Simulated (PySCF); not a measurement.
**Basis-set dependence of population analyses: `CCPCC`**

Species: C4H11P.
Cartesian coordinates in Å at the PBE0-D3(BJ)/def2-SVP level; atoms count from 1:
```xyz
16
C4H11P angstrom
C      2.608    0.242   -0.435
C      1.264   -0.470   -0.383
P      0.037    0.410    0.708
C     -1.522   -0.497    0.247
C     -2.771    0.178    0.796
H      3.031    0.376    0.572
H      3.338   -0.327   -1.032
H      2.516    1.241   -0.890
H      0.850   -0.603   -1.396
H      1.388   -1.480    0.043
H     -0.166    1.543   -0.143
H     -1.425   -1.513    0.667
H     -1.588   -0.615   -0.848
H     -2.723    0.281    1.891
H     -2.899    1.188    0.375
H     -3.676   -0.399    0.552
```

PBE0 throughout (PySCF), one geometry, spherical d and f functions. The structure is a single PBE0-D3(BJ)/def2-SVP conformer in the gas phase; no vibrational or solvent corrections. Atoms taken as equivalent share a column and are averaged.

Mulliken charges (e):

```csv
basis,functions,C1/C5,C2/C4,P3,H6 (×6),H9/H10/H12/H13,H11
pcSseg-0,71,-0.622,-0.896,+0.424,+0.237,+0.270,+0.109
cc-pVDZ,129,-0.079,-0.249,+0.114,+0.051,+0.060,-0.005
aug-cc-pVDZ,218,+0.418,+0.323,-0.047,-0.140,-0.238,+0.356
IGLO-III,294,-0.360,-0.407,+0.364,+0.120,+0.144,-0.124
cc-pVTZ,308,-0.300,-0.229,+0.051,+0.103,+0.098,+0.002
```

IAO charges (e):

```csv
basis,functions,C1/C5,C2/C4,P3,H6 (×6),H9/H10/H12/H13,H11
pcSseg-0,71,-0.418,-0.435,+0.263,+0.145,+0.147,-0.018
cc-pVDZ,129,-0.407,-0.415,+0.312,+0.139,+0.136,-0.044
aug-cc-pVDZ,218,-0.419,-0.420,+0.307,+0.143,+0.139,-0.040
IGLO-III,294,-0.422,-0.433,+0.337,+0.144,+0.140,-0.049
cc-pVTZ,308,-0.422,-0.430,+0.326,+0.144,+0.140,-0.046
```

Hirshfeld charges (e):

```csv
basis,functions,C1/C5,C2/C4,P3,H6 (×6),H9/H10/H12/H13,H11
pcSseg-0,71,-0.104,-0.093,+0.098,+0.034,+0.029,-0.025
cc-pVDZ,129,-0.111,-0.104,+0.093,+0.037,+0.035,-0.029
aug-cc-pVDZ,218,-0.126,-0.121,+0.108,+0.042,+0.040,-0.024
IGLO-III,294,-0.128,-0.119,+0.118,+0.040,+0.039,-0.023
cc-pVTZ,308,-0.121,-0.115,+0.097,+0.041,+0.039,-0.026
```

Some averages cover members that differ in this geometry, most widely: H9/H10/H12/H13, Mulliken in aug-cc-pVDZ -0.286 to -0.192 e.

Which scheme is steadiest as the basis changes?

Largest range over the bases for any column: Hirshfeld 0.03 e, IAO 0.07 e, Mulliken 1.22 e. Hirshfeld charges move least and Mulliken charges most, counted in e.

How much do the charges still move between the two largest bases, IGLO-III and cc-pVTZ?

At most, over all atoms: Mulliken 0.313 e, IAO 0.011 e, Hirshfeld 0.021 e.

What do the same runs give for the total energy, the frontier levels and the dipole moment?

```tsv
basis	energy (Eh)	HOMO (eV)	LUMO (eV)	μ (D)
pcSseg-0	-499.3057	-6.58	1.46	1.55
cc-pVDZ	-500.0727	-6.52	1.26	1.32
aug-cc-pVDZ	-500.0839	-6.62	-0.12	1.43
IGLO-III	-500.1426	-6.60	0.55	1.26
cc-pVTZ	-500.1380	-6.61	0.79	1.37
```

The dipole is fixed by the density alone, so its range of 0.29 D shows that the density itself changes with the basis, not only its division among atoms.

Wall times with 16 atoms in the input: PBE0/pcSseg-0 NMR shielding, 5.7 s; PBE0/cc-pVDZ NMR shielding, 12 s; PBE0/aug-cc-pVDZ NMR shielding, 26 s; PBE0/IGLO-III NMR shielding, 39 s; PBE0/cc-pVTZ NMR shielding, 43 s. They ran on one thread of Arm Neoverse V1. The times give a sense of scale, and aren't a controlled comparison. The hosts were shared with other jobs.
